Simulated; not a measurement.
Input:

Input:
```yaml
crystal:
  periodic: [false, false, false]
  atoms:
    - {symbol: B, position_ang: [-0.00000000, -0.00000000, 0.00000000]}
    - {symbol: H, position_ang: [-1.14940675, -0.10568714, -0.28676459]}
    - {symbol: H, position_ang: [0.42885717, -0.56396088, 0.95528489]}
    - {symbol: H, position_ang: [0.72054958, 0.66964802, -0.66852031]}
basis:
  gaussian:
    orbitals: def2-TZVP
hamiltonian:
  xc: {name: PBE}
relax: {f_tol: 0.003, max_steps: 100}
```

### Question
What final total energy does it print?

### Answer
-26.55234 Eh (PBE/def2-TZVP). The basis has 49 functions.
